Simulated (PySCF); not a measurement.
Compound: vinyl isopropyl ether, C5H10O.
Structure used (PBE0-D3(BJ)/def2-SVP), in Å, numbered top down from 1:
```
atom  x, y, z in Å
C1     2.4611   -0.3584    0.2825
C2     1.6095    0.3170    1.0642
O3     0.3122    0.5925    0.8690
C4    -0.3336    0.1231   -0.3092
C5    -1.5362    1.0183   -0.5207
C6    -0.7087   -1.3417   -0.1637
H7     2.1823   -0.8162   -0.6677
H8     3.4970   -0.4603    0.6070
H9     1.9421    0.7472    2.0147
H10    0.3619    0.2474   -1.1604
H11   -2.2249    0.9392    0.3343
H12   -1.2246    2.0683   -0.6154
H13   -2.0784    0.7288   -1.4327
H14   -1.1898   -1.7093   -1.0825
H15    0.1739   -1.9655    0.0355
H16   -1.4146   -1.4677    0.6715
```

Computed with PBE0-D3(BJ)/def2-SVP geometry optimisation, gas phase in PySCF 2.14.0.

Masses are those of the commonest isotopes; rigid-rotor values at the optimised geometry. The values belong to one conformer with, in the numbering `[CH2:1]=[CH:2][O:3][CH:4]([CH3:5])[CH3:6]`, C1–C2–O3–C4 1°, C2–O3–C4–C5 -158°.

(1) What are A, B and C (GHz)?

(2) What kind of rotor is it?

(3) What does the inertial defect say?

(4) Give the other two planar moments, Paa and Pbb, and the rms extents of the mass along the axes.

(5) List the rotational levels J(Ka,Kc) to J = 4 (MHz).

(6) Which types of transition are allowed, and where do some lines up to J = 2 fall?

(7) Estimate the classical rotational partition function at 25 K, 200 K and 500 K.

## Answers

(1) Ia = 79.98, Ib = 207.05, Ic = 247.73 u·Å²; 505379 MHz·u·Å²/I gives 6319, 2441 and 2040 MHz, that is A = 6.3187, B = 2.4409, C = 2.0401 GHz.

(2) An asymmetric top. Ray's parameter κ = (2B − A − C)/(A − C) = -0.813; −1 is the prolate and +1 the oblate limit.

(3) Not planar: Δ = Ic − Ia − Ib = -39.30 u·Å². For a rigid frame Δ = −2 Σ m c², so Σ m c² = 19.65 u·Å² lies off the ab plane: 8.35 from hydrogen and 11.30 from heavier atoms. The atom farthest from that plane is 1.38 Å away.

(4) Paa = Σ m a² = (Ib + Ic − Ia)/2 = 187.40 and Pbb = Σ m b² = (Ia + Ic − Ib)/2 = 60.33 u·Å². With the mass M = 86.07 u, the rms extents √(P/M) along a, b and c are 1.48, 0.84, 0.48 Å.

(5) Above 0(0,0):
J = 1: 1(0,1) 4481, 1(1,1) 8359, 1(1,0) 8760
J = 2: 2(0,2) 13413, 2(1,2) 16920, 2(1,1) 18122, 2(2,1) 29756, 2(2,0) 29785
J = 3: 3(0,3) 26739, 3(1,3) 29743, 3(1,2) 32147, 3(2,2) 43198, 3(2,1) 43345, 3(3,1) 63607, 3(3,0) 63609
J = 4: 4(0,4) 44377, 4(1,4) 46810, 4(1,3) 50809, 4(2,3) 61099, 4(2,2) 61531, 4(3,2) 81586, 4(3,1) 81595, 4(4,1) 110084, 4(4,0) 110084
Those of J = 1 are B + C, A + C and A + B.

(6) The dipole components are |μa| = 0.72 D, |μb| = 0.57 D, |μc| = 0.45 D. Intensities carry the squares of the components, which stand as 1.00 : 0.64 : 0.39 (a : b : c). Some lines, for components of 0.1 D or more:

```csv
type,branch,"J(Ka,Kc)",MHz,lower level (cm⁻¹)
a,Q,"2(1,1) ← 2(1,2)",1202,0.564
b,Q,"2(1,1) ← 2(0,2)",4709,0.447
b,R,"2(0,2) ← 1(1,1)",5054,0.279
b,R,"1(1,1) ← 0(0,0)",8359,0.000
a,R,"2(1,2) ← 1(1,1)",8561,0.279
c,R,"1(1,0) ← 0(0,0)",8760,0.000
a,R,"2(0,2) ← 1(0,1)",8932,0.149
a,R,"2(1,1) ← 1(1,0)",9363,0.292
b,Q,"2(2,0) ← 2(1,1)",11663,0.604
b,R,"2(2,0) ← 1(1,1)",21426,0.279
```

(7) Point group C1, symmetry number σ = 1; q = (√π/σ)·√((kT/h)³/(ABC)), k/h = 20836.6 MHz/K: 3760 at 25 K, 85000 at 200 K, 336000 at 500 K.

Not checked by PBE0-D3(BJ)/def2-SVP frequencies. These are rigid-rotor constants of the computed structure; measured ground-state constants (B0) also hold zero-point vibration. A rigid rotor knows nothing of internal rotation, which can split or shift real lines.

Time and hardware: the PBE0-D3(BJ)/def2-SVP geometry optimisation behind this (16 atoms in its input) took 34 s of wall time on one thread of Arm Neoverse V2, with a peak memory of 0.73 GiB. The host was shared with other jobs.
